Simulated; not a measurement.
A run for the program: U-r2SCAN/cc-pVTZ on C2H6 (SMILES CC), a point of a bond scan (R = 1.374 Å).

Input:
```yaml
crystal:
  periodic: [false, false, false]
  atoms:
    - {symbol: C, position_ang: [-0.75865626, 0.08123672, -0.01306026]}
    - {symbol: C, position_ang: [0.60692501, -0.06498938, 0.01044821]}
    - {symbol: H, position_ang: [-1.21870224, -0.60097645, -0.73077537]}
    - {symbol: H, position_ang: [-1.04441455, 1.09685832, -0.29417772]}
    - {symbol: H, position_ang: [-1.19697452, -0.12537619, 0.96538764]}
    - {symbol: H, position_ang: [0.89268330, -1.08061098, 0.29156567]}
    - {symbol: H, position_ang: [1.06697099, 0.61722379, 0.72816332]}
    - {symbol: H, position_ang: [1.04524327, 0.14162353, -0.96799969]}
basis:
  gaussian:
    orbitals: cc-pVTZ
hamiltonian:
  xc: {name: r2SCAN}
magnetization: {spin_polarized: true, initial_magnetization: 0}
```

The head of its log:

```
WARN dft: RAYON_NUM_THREADS=1 ignored (pool sized by the plan → 1); use --threads N
Functional definition: r2SCAN
integrals: 0.04 GiB planned
688 factors; their error is unknown
mean field: 0.54 GiB planned
mean field evaluation 1: about -2160.7941 eV, gradient 4.7e1 eV
mean field evaluation 2: about -2151.3037 eV, gradient 6.2e1 eV
```

Predict the final total energy.

-79.7837 hartree.
